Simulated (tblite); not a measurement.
C6H2.
Structure used (GFN2-xTB), in Å, numbered top down from 1:
```
atom  x, y, z in Å
C1     2.9799    0.8627    0.6510
C2     1.8446    0.5341    0.4083
C3     0.5736    0.1666    0.1370
C4    -0.5712   -0.1647   -0.1057
C5    -1.8422   -0.5318   -0.3763
C6    -2.9777   -0.8605   -0.6178
H7     3.9661    1.1486    0.8622
H8    -3.9642   -1.1456   -0.8279
```

Structure optimised with GFN2-xTB, isolated species.

Masses are those of the commonest isotopes; rigid-rotor values at the optimised geometry. 

(1) What are the moment of inertia and the rotational constant?

(2) List the first levels of a rigid rotor in a Σ state.

(3) Has it a pure rotational spectrum?

(4) Estimate the classical rotational partition function at 50 K, 100 K and 298.15 K.

Answers

(1) I = 377.154 u·Å², B = 505379 MHz·u·Å²/I = 1340 MHz (0.0447 cm⁻¹, or 0.064 K as hB/k).

(2) E(J) = BJ(J+1): J = 1: 0.089, J = 2: 0.268, J = 3: 0.536, J = 4: 0.894, J = 5: 1.341, J = 6: 1.877 cm⁻¹.

(3) Not by electric dipole: D∞h allows no dipole. Rotational Raman lines (ΔJ = 2) lie at B(4J + 6), spaced by 4B = 0.179 cm⁻¹, with nuclear-spin weights that differ between even and odd J.

(4) Point group D∞h, symmetry number σ = 2; q = kT/(σhB), k/h = 20836.6 MHz/K: 389 at 50 K, 777 at 100 K, 2320 at 298.15 K.

Its GFN2-xTB frequencies are all real (lowest 103 cm⁻¹). Constants of a rigid frame at the computed geometry: no zero-point averaging, no centrifugal distortion.

Wall-clock times with 8 atoms in the input: GFN2-xTB geometry optimisation, 0.03 s; GFN2-xTB harmonic vibrations run, 0.09 s. They ran on one thread of Intel Xeon Platinum 8488C. This isn't a like-for-like benchmark. The hosts were shared with other jobs.
